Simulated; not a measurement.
in.yaml

```yaml
crystal:
  periodic: [false, false, false]
  atoms:
    - {symbol: Al, position_ang: [0.000000, 0.000000, 0.000000]}
    - {symbol: As, position_ang: [0.000000, 0.000000, 2.305200]}
basis:
  gaussian: {orbitals: STO-3G}
total_charge: 1
magnetization: {spin_polarized: false, initial_magnetization: 1}
hamiltonian: {pseudopotentials: {relativity: none}}
correlation: {active_space: {window: {electrons: 9, orbitals: 5}, fixed_orbitals: true}}
scf: {lower_state_search: off}
multiplicity: 3
```

```sh
$ dft run in.yaml --threads 1 --pin off --events-out ev --progress --plain --max-ram 2393MiB
```

Question: One thing in this input was set wrong on purpose, beside settings that are merely unusual. What is the gravest fault, and what does the program do?

Answer: Unknown input key. How the run ends: refused.
```
Error: YAML parse error: error: line 13 column 1: unknown field `multiplicity`, expected one of crystal, accuracy, basis, kpoints, hamiltonian, magnetization, projection, total_charge, correlation, batch, efield, external_charges, scf, relax, neb, saddle, md, ramp, phonons, dielectric, real_time, elastic, magnetic_configurations, gw, evaluate, workflow, output, checkpoint, execution
  --> <input>:13:1
   |
11 | correlation: {active_space: {window: {electrons: 9, orbitals: 5},…
12 | scf: {lower_state_search: off}
13 | multiplicity: 3
   | ^ unknown field `multiplicity`, expected one of crystal, accuracy, basis, kpoints, hamiltonian, magnetization, projection, total_charge, correlation, batch, efield, external_charges, scf, relax, neb, saddle, md, ramp, phonons, dielectric, real_time, elastic, magnetic_configurations, gw, evaluate, workflow, output, checkpoint, execution
```

The run behind this (2 atoms in its input) lasted 0.03 s of wall time on one thread of Arm Neoverse V2. The host was shared, so the time is rough. The program was a development build.
